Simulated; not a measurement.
Isolated molecules relaxed with PBE0-D4/def2-TZVP; ΔE leaves out vibrations. CCSD(T)/CBS adds triple-zeta CCSD(T) − MP2 to the extrapolated MP2 energy (def2 sets, frozen cores). This one scheme is used for every species. Functionals use def2-TZVPP. B3LYP here is the variant with VWN-RPA as its local correlation; programs differ in this. HSE06 is defined as in plane-wave codes. One conformer a species, not always the lowest.

Reaction (isomerisation): `N#CC1CC1` → `CC=C=C=N`

`N#CC1CC1`:

```xyz
10

N     0.016   -2.452   -1.344
C     0.270   -1.504   -0.742
C     0.575   -0.323    0.006
C    -0.092    0.975   -0.374
C    -0.492    0.285    0.881
H     1.598   -0.274    0.359
H     0.516    1.868   -0.306
H    -0.776    0.948   -1.212
H    -1.450   -0.217    0.905
H    -0.164    0.694    1.828
```

`CC=C=C=N`:

```xyz
10

C     0.358    1.626    0.445
C    -0.185    0.300    0.852
C    -0.262   -0.761    0.081
C    -0.320   -1.765   -0.693
N    -0.433   -2.811   -1.338
H     1.196    1.907    1.092
H     0.694    1.622   -0.591
H    -0.404    2.403    0.571
H    -0.544    0.226    1.880
H    -0.100   -2.748   -2.299
```

```json
{"level": "r2SCANh-D4", "ΔE (kJ/mol)": "109.7", "difference from CCSD(T)/CBS": "-20.5"}
{"level": "HSE06-D4", "ΔE (kJ/mol)": "115.6", "difference from CCSD(T)/CBS": "-14.6"}
{"level": "ωB97X-V", "ΔE (kJ/mol)": "143.1", "difference from CCSD(T)/CBS": "12.9"}
{"level": "ωB97M-V", "ΔE (kJ/mol)": "132.1", "difference from CCSD(T)/CBS": "1.9"}
{"level": "B3LYP", "ΔE (kJ/mol)": "94.6", "difference from CCSD(T)/CBS": "-35.6"}
{"level": "r2SCANh", "ΔE (kJ/mol)": "109.5", "difference from CCSD(T)/CBS": "-20.7"}
{"level": "r2SCAN0", "ΔE (kJ/mol)": "121.4", "difference from CCSD(T)/CBS": "-8.8"}
{"level": "HSE06", "ΔE (kJ/mol)": "114.7", "difference from CCSD(T)/CBS": "-15.5"}
{"level": "BHLYP", "ΔE (kJ/mol)": "120.7", "difference from CCSD(T)/CBS": "-9.5"}
{"level": "RPA@PBE/def2-TZVPP", "ΔE (kJ/mol)": "136.9", "difference from CCSD(T)/CBS": "6.7"}
{"level": "HF/def2-SVP", "ΔE (kJ/mol)": "155.2", "difference from CCSD(T)/CBS": "25.0"}
{"level": "MP2/def2-TZVPP", "ΔE (kJ/mol)": "153.3", "difference from CCSD(T)/CBS": "23.1"}
{"level": "SCS-MP2/def2-TZVPP", "ΔE (kJ/mol)": "152.0", "difference from CCSD(T)/CBS": "21.8"}
{"level": "MP2/def2-QZVPP", "ΔE (kJ/mol)": "149.9", "difference from CCSD(T)/CBS": "19.7"}
{"level": "HF/CBS(def2)", "ΔE (kJ/mol)": "147.4", "difference from CCSD(T)/CBS": "17.2"}
{"level": "MP2/CBS(def2)", "ΔE (kJ/mol)": "147.8", "difference from CCSD(T)/CBS": "17.6"}
{"level": "CCSD(T)/CBS", "ΔE (kJ/mol)": "130.2", "difference from CCSD(T)/CBS": "0"}
```

Largest T1 diagnostic among the species: 0.015.

From r2SCAN to r2SCAN0 (25 % exact exchange), in def2-TZVPP and without D4, ΔE moves by +20.2 kJ/mol. At CCSD(T), def2-SVP lies +14.2 kJ/mol from the extrapolated value and def2-TZVPP +5.5 kJ/mol.

CCSD(T)/CBS has its own doubt, a few kJ/mol and more with outer-core shells, so smaller differences from it don't rank the levels.

Wall times of runs on species here (10 atoms): PBE0-D4/def2-TZVPP single point (2 runs), 1.5 to 3.3 s each on 2 to 4 threads; CCSD(T)/def2-SVP single point (2 runs), 2.3 to 6.5 s each on 2 to 4 threads; B97M-V/def2-TZVPP single point (2 runs), 5.5 to 12 s each on 2 to 4 threads; CCSD(T)/def2-QZVPP single point, 29 s on one NVIDIA H100 GPU, with 2 threads; PBE0-D4/def2-TZVP relaxation (2 runs), 11 to 54 s each on 2 to 4 threads; PBE0-D4/def2-TZVP vibrational analysis (2 runs), 76 s to 2.9 min each on 2 to 4 threads. They ran on various AMD EPYC and Arm Neoverse processors. The hosts and some GPUs were shared with other jobs. The program was a development build.
